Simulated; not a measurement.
in.yaml

```yaml
crystal:
  periodic: [false, false, false]
  atoms:
    - {symbol: B, position_ang: [0.000000, 0.000000, 0.762520]}
    - {symbol: B, position_ang: [0.000000, 0.000000, -0.762520]}
    - {symbol: H, position_ang: [0.000000, 0.000000, 1.938254]}
    - {symbol: H, position_ang: [0.000000, 0.000000, -1.938254]}
basis:
  gaussian: {orbitals: STO-3G}
magnetization: {spin_polarized: true, initial_magnetization: 0}
correlation: {method: bccd, electrons: outside_noble_gas, diis_vectors: 2}
scf: {omitted_lower_state_checks: [cluster_reference]}
```

```sh
$ dft run in.yaml --threads 1 --pin off --events-out ev --progress --plain --max-ram 2393MiB
```

Output:

```
these checks for a lower state are left out or cut short: cluster_reference
152 factors; integrals over basis functions are off by at most 2.0e-4 eV
mean field evaluation 1: about -1351.3360 eV, gradient 8.3e0 eV
mean field evaluation 2: about -1351.3230 eV, gradient 8.3e0 eV
mean field evaluation 4: about -1352.0127 eV, gradient 3.0e-2 eV
mean field evaluation 8: about -1352.0127 eV, gradient 2.4e-5 eV
mean field evaluation 16: about -1352.9734 eV, gradient 3.0e-1 eV
mean field evaluation 32: about -1352.7134 eV, gradient 1.2e0 eV
mean field evaluation 64: about -1352.9814 eV, gradient 1.3e-6 eV
mean field evaluation 96: about -1352.9814 eV, gradient 1.3e-8 eV
mean field -1352.98143640 eV, -49.7211507041 hartree, gradient 1.3e-8 eV, S^2 1.000000; 14 other end points of the search recorded, 0 dependent functions left out
2 core orbitals not correlated: weight in the atoms' cores, before any rotation towards them, 1.000 or more for the frozen orbitals, at most 0.000 for the correlated occupied ones
reference -1352.98143640 eV, -49.7211507041 hartree; 4, 4 occupied and 6, 6 virtual orbitals, 152 factors
second order -1.87904066 eV of doubles, -0.00000000 eV of singles
cycle   1  -2.36623242 eV  change   -4.9e-1 eV  update   6.3e-2
cycle   2  -2.63167950 eV  change   -2.7e-1 eV  update   3.0e-2
cycle   3  -2.65815217 eV  change   -2.6e-2 eV  update   1.5e-2
cycle   4  -2.66864538 eV  change   -1.0e-2 eV  update   1.3e-2
cycle   5  -2.70928946 eV  change   -4.1e-2 eV  update   1.2e-2
cycle   6  -2.75840035 eV  change   -4.9e-2 eV  update   7.5e-3
cycle   7  -2.77142936 eV  change   -1.3e-2 eV  update   2.2e-3
cycle   8  -2.77587703 eV  change   -4.4e-3 eV  update   8.3e-4
cycle   9  -2.77709672 eV  change   -1.2e-3 eV  update   3.4e-4
cycle  10  -2.77747504 eV  change   -3.8e-4 eV  update   1.3e-4
cycle  11  -2.77757252 eV  change   -9.7e-5 eV  update   6.5e-5
cycle  12  -2.77762988 eV  change   -5.7e-5 eV  update   4.5e-5
cycle  13  -2.77766045 eV  change   -3.1e-5 eV  update   3.6e-5
cycle  14  -2.77769977 eV  change   -3.9e-5 eV  update   3.0e-5
cycle  15  -2.77776269 eV  change   -6.3e-5 eV  update   2.4e-5
cycle  16  -2.77783256 eV  change   -7.0e-5 eV  update   1.5e-5
cycle  17  -2.77786849 eV  change   -3.6e-5 eV  update   6.6e-6
cycle  18  -2.77788004 eV  change   -1.2e-5 eV  update   2.6e-6
cycle  19  -2.77788319 eV  change   -3.1e-6 eV  update   1.3e-6
WARN: the results are in doubt because among natural orbitals full CI differs from the method by +0.498 eV
Total energy: -1355.75931959 eV, -49.8232360284 hartree
In doubt: among natural orbitals full CI differs from the method by +0.498 eV
Checks for a lower state left out: cluster_reference
```

Ran on 1 thread of Intel Xeon Platinum 8375C, shared host: 0.48 s wall, 0.08 GiB peak host memory.
